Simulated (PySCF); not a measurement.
**One shape, several levels: CH4O2 (methanediol)**

We compute a comparison of 6 runs (HF/3-21G, HF/def2-SVP, PBE0/6-31G, B3LYP/6-31G*, CCSD(T)/6-31+G*) of CH4O2 (methanediol). Input form: a Python script.

The results are computed with PySCF 2.14.0.

## Step 1: The system as given

CH4O2 has 7 atoms, charge 0, and is taken as a singlet. SMILES: `OCO`. The shape is that of a PBE0-D4/def2-TZVP optimisation. This is a higher conformer, about 15 kJ/mol above the lowest found by a separate search.

Bond lengths: O1–C2 1.397 Å, C2–O3 1.397 Å, O1–H4 0.960 Å, C2–H5 1.100 Å, C2–H6 1.090 Å, O3–H7 0.960 Å. Angles: O1–C2–O3 114.1°, O1–C2–H5 110.6°, O1–C2–H6 106.0°, O3–C2–H5 110.6°, O3–C2–H6 106.0°, C2–O1–H4 109.5°, C2–O3–H7 109.5°, H5–C2–H6 109.4°.

## Step 2: Energy and forces at HF/3-21G (run 1)

File input.py:

```python
# OCO
from pyscf import gto, scf

mol = gto.Mole()
mol.atom = '''
O     -2.229253    -0.836166    -0.215504
C     -0.107393     0.496544     0.616070
O      2.122843    -0.916234     0.606829
H     -2.211131    -0.933808    -2.027790
H      0.131808     2.246166    -0.479216
H     -0.471241     0.967596     2.587186
H      2.764386    -1.024080    -1.087575
'''
mol.unit = 'bohr'
mol.charge = 0
mol.max_memory = 1860
mol.verbose = 3
mol.basis = '3-21g'
mol.build()

calc0 = scf.RHF(mol)
calc0.conv_tol = 1e-10
calc0.kernel()
if not calc0.converged:
    calc0 = calc0.newton().run(calc0.mo_coeff, calc0.mo_occ)

energy = calc0.e_tot
print(f'total energy: {energy:.8f} hartree')
grad = calc0.nuc_grad_method().kernel()
dip = calc0.dip_moment()
pop, q = calc0.mulliken_pop()
```

Run with:

```console
$ OMP_NUM_THREADS=1 python input.py
```

Output:

```text
converged SCF energy = -188.838085975645
total energy: -188.83808598 hartree
--------------- RHF gradients ---------------
         x                y                z
0 O     0.0102639226     0.0029670810     0.0059903353
1 C     0.0042177010    -0.0250617244    -0.0247579943
2 O    -0.0116296002     0.0033703757     0.0018477630
3 H     0.0055249340     0.0055267635     0.0067871051
4 H     0.0011620844     0.0061877651    -0.0055291961
5 H    -0.0021169552     0.0012466993     0.0113186875
6 H    -0.0074220866     0.0057630398     0.0043432995
----------------------------------------------
Dipole moment(X, Y, Z, Debye):  0.58945,  1.61881, -2.95726
 ** Mulliken pop  **
pop of  0 O 1s            1.98597
pop of  0 O 2s            0.41400
pop of  0 O 3s            1.50109
pop of  0 O 2px           0.70268
pop of  0 O 2py           0.79749
pop of  0 O 2pz           0.60938
pop of  0 O 3px           0.92212
pop of  0 O 3py           1.00443
pop of  0 O 3pz           0.75183
pop of  1 C 1s            1.98672
pop of  1 C 2s            0.38649
pop of  1 C 3s            0.84102
pop of  1 C 2px           0.43164
pop of  1 C 2py           0.49653
pop of  1 C 2pz           0.59181
pop of  1 C 3px           0.15605
pop of  1 C 3py           0.31854
pop of  1 C 3pz           0.54865
pop of  2 O 1s            1.98597
pop of  2 O 2s            0.41400
pop of  2 O 3s            1.50109
pop of  2 O 2px           0.66137
pop of  2 O 2py           0.79013
pop of  2 O 2pz           0.65805
pop of  2 O 3px           0.84883
pop of  2 O 3py           0.99662
pop of  2 O 3pz           0.83296
pop of  3 H 1s            0.43595
pop of  3 H 2s            0.19367
pop of  4 H 1s            0.49536
pop of  4 H 2s            0.34702
pop of  5 H 1s            0.49080
pop of  5 H 2s            0.27214
pop of  6 H 1s            0.43595
pop of  6 H 2s            0.19366
 ** Mulliken atomic charges  **
charge of    0O =     -0.68899
charge of    1C =      0.24255
charge of    2O =     -0.68901
charge of    3H =      0.37038
charge of    4H =      0.15762
charge of    5H =      0.23706
charge of    6H =      0.37039
```

It took 2 s on 1 thread of Intel Xeon at 2.50GHz (Skylake/Cascade Lake), shared host; peak memory 0.12 GiB.

## Step 3: Energy and gradient at HF/def2-SVP (run 2)

File run.py:

```python
from pyscf import gto

mol = gto.M(
    atom='''
O       -1.179670      -0.442480      -0.114040
C       -0.056830       0.262760       0.326010
O        1.123360      -0.484850       0.321120
H       -1.170080      -0.494150      -1.073060
H        0.069750       1.188620      -0.253590
H       -0.249370       0.512030       1.369080
H        1.462850      -0.541920      -0.575520
''',
    basis='def2-svp',
    max_memory=1860,
    verbose=4,
    charge=0,
)

myscf = mol.RHF()
myscf.conv_tol = 1e-10
myscf.kernel()
if not myscf.converged:
    myscf = myscf.newton().run(myscf.mo_coeff, myscf.mo_occ)

e_final = myscf.e_tot
print('Final energy', e_final)
grad = myscf.nuc_grad_method().kernel()
myscf.analyze()
```

Run with:

```console
$ OMP_NUM_THREADS=1 python run.py
```

Output:

```text
PySCF version 2.14.0

[... 81 lines left out ...]
Two-electron Coulomb Energy =          174.066140205157467
[... 10 lines left out ...]
MO #8   energy= -0.712148094587076 occ= 2
[... 8 lines left out ...]
MO #17  energy= 0.259335169741265  occ= 0
[... 8 lines left out ...]
MO #26  energy= 0.886143234975546  occ= 0
[... 8 lines left out ...]
MO #35  energy= 1.57104813129668   occ= 0
[... 8 lines left out ...]
MO #44  energy= 2.1836820153915    occ= 0
[... 8 lines left out ...]
MO #53  energy= 3.13265656974327   occ= 0
[... 8 lines left out ...]
MO #62  energy= 4.17240490724756   occ= 0
[... 72 lines left out ...]
Dipole moment(X, Y, Z, Debye):  0.53086,  1.40485, -2.66845
```

Wall time 4.5 s (1 thread of Intel Xeon at 2.50GHz (Skylake/Cascade Lake), shared host); peak memory 0.13 GiB.

## Step 4: Energy and forces at PBE0/6-31G (run 3)

File run.py:

```python
import pyscf.grad
from pyscf import gto, dft

mol = gto.M(
    atom='''
O     -1.179670    -0.442480    -0.114040
C     -0.056830     0.262760     0.326010
O      1.123360    -0.484850     0.321120
H     -1.170080    -0.494150    -1.073060
H      0.069750     1.188620    -0.253590
H     -0.249370     0.512030     1.369080
H      1.462850    -0.541920    -0.575520
''',
    spin=0,
    max_memory=1860,
    verbose=4,
    basis='6-31g',
)

ks = dft.RKS(mol, xc='pbe0')
ks.grids.level = 5
ks.conv_tol = 1e-10
ks.kernel()
if not ks.converged:
    ks = ks.newton().run(ks.mo_coeff, ks.mo_occ)

e_final = ks.e_tot
print('Final energy', e_final)
grad = ks.Gradients().kernel()
ks.analyze()
```

Run with:

```console
$ OMP_NUM_THREADS=1 python run.py
```

Output:

```text
PySCF version 2.14.0

[... 70 lines left out ...]
converged SCF energy = -190.654954520372
[... 20 lines left out ...]
Two-electron Coulomb Energy =          174.050831772980757
[... 7 lines left out ...]
MO #5   energy= -1.04413422461257  occ= 2
[... 5 lines left out ...]
MO #11  energy= -0.358686994127759 occ= 2
[... 5 lines left out ...]
MO #17  energy= 0.166729812250136  occ= 0
[... 5 lines left out ...]
MO #23  energy= 0.830368295528237  occ= 0
[... 5 lines left out ...]
MO #29  energy= 0.994328592102555  occ= 0
[... 5 lines left out ...]
MO #35  energy= 1.83732191357618   occ= 0
[... 45 lines left out ...]
Dipole moment(X, Y, Z, Debye):  0.59901,  1.51157, -3.01807
```

It took 13 s on 1 thread of Intel Xeon at 2.50GHz (Skylake/Cascade Lake), shared host; peak memory 0.41 GiB.

Runs 4 to 5 aren't shown in full; the table further down has their settings and results.

## Step 5: A single-point energy at CCSD(T)/6-31+G(d) (spherical functions) (run 6)

File calc.py:

```python
from pyscf import gto, cc

mol = gto.Mole()
mol.atom = '''
O       -1.179670      -0.442480      -0.114040
C       -0.056830       0.262760       0.326010
O        1.123360      -0.484850       0.321120
H       -1.170080      -0.494150      -1.073060
H        0.069750       1.188620      -0.253590
H       -0.249370       0.512030       1.369080
H        1.462850      -0.541920      -0.575520
'''
mol.verbose = 4
mol.max_memory = 1860
mol.charge = 0
mol.basis = '6-31+g*'
mol.build()

calc0 = mol.RHF()
calc0.conv_tol = 1e-10
calc0.kernel()
if not calc0.converged:
    calc0 = calc0.newton().run(calc0.mo_coeff, calc0.mo_occ)

mycc = cc.CCSD(calc0, frozen=3)
mycc.kernel()
e_t = mycc.ccsd_t()
energy = mycc.e_tot + e_t
print('Final energy', energy)
calc0.analyze()
```

Run with:

```console
$ OMP_NUM_THREADS=1 python calc.py
```

Output:

```text
PySCF version 2.14.0

[... 97 lines left out ...]
Two-electron Coulomb Energy =          173.827812134056188
[... 10 lines left out ...]
MO #8   energy= -0.721062849347999 occ= 2
[... 8 lines left out ...]
MO #17  energy= 0.111748398625655  occ= 0
[... 8 lines left out ...]
MO #26  energy= 0.373020875944852  occ= 0
[... 8 lines left out ...]
MO #35  energy= 1.12805512625918   occ= 0
[... 8 lines left out ...]
MO #44  energy= 1.56147415990598   occ= 0
[... 8 lines left out ...]
MO #53  energy= 2.30822014336663   occ= 0
[... 8 lines left out ...]
MO #62  energy= 3.2654445513626    occ= 0
[... 72 lines left out ...]
Dipole moment(X, Y, Z, Debye):  0.56046,  1.50977, -2.81458
```

Wall time 9.9 s (1 thread of Intel Xeon at 2.50GHz (Skylake/Cascade Lake), shared host); peak memory 0.22 GiB.

## Step 6: Overview of the runs

```
run                                  level  integration grid  Cartesian functions  energy (Eh)  dipole moment (D) of the reference  HOMO energy (eV)  LUMO energy (eV)  wall time
  1                               HF/3-21G                 –                   no  -188.838086                                3.42            -12.29              6.56        2 s
  2                            HF/def2-SVP                 –                   no  -189.758998                                3.06            -12.73              4.33      4.5 s
  3                             PBE0/6-31G                 5                   no  -190.654955                                3.43             -8.20              1.64       13 s
  4     B3LYP/6-31G* (spherical functions)                 5                   no  -190.927035                                2.83             -7.71              1.54       17 s
  5     B3LYP/6-31G* (Cartesian functions)                 5                  yes  -190.930603                                2.83             -7.73              1.50       18 s
  6  CCSD(T)/6-31+G* (spherical functions)                 –                   no  -190.427244                                3.24            -12.90              1.76      9.9 s
```

## Step 7: What came out

| quantity | value |
| --- | --- |
| run 6: total energy | -190.42724 Eh |
| run 6: dipole moment (Hartree–Fock density) | 3.24 D |
| run 6: HOMO energy (Hartree–Fock orbitals) | -12.90 eV |
| run 6: LUMO energy (Hartree–Fock orbitals) | 1.76 eV |
| run 6: HOMO–LUMO gap (Hartree–Fock orbitals) | 14.66 eV |
| run 6: correlation energy (3 core orbitals frozen) | -526.0 mEh |
| run 6: (T) correction | -11.51 mEh |
| run 6: T1 diagnostic | 0.013 |

In words: Over runs 1, 2, 3, 4, 5 the dipole moment (its size) runs from 2.83 D (B3LYP/6-31G*) to 3.43 D (PBE0/6-31G). The two ends differ in method and basis. Over runs 1, 2, 3, 4, 5 the HOMO–LUMO gap runs from 9.23 eV (B3LYP/6-31G*) to 18.85 eV (HF/3-21G). Totals of different functionals can't be ranked against each other. All runs together took 64 s, the longest 18 s.
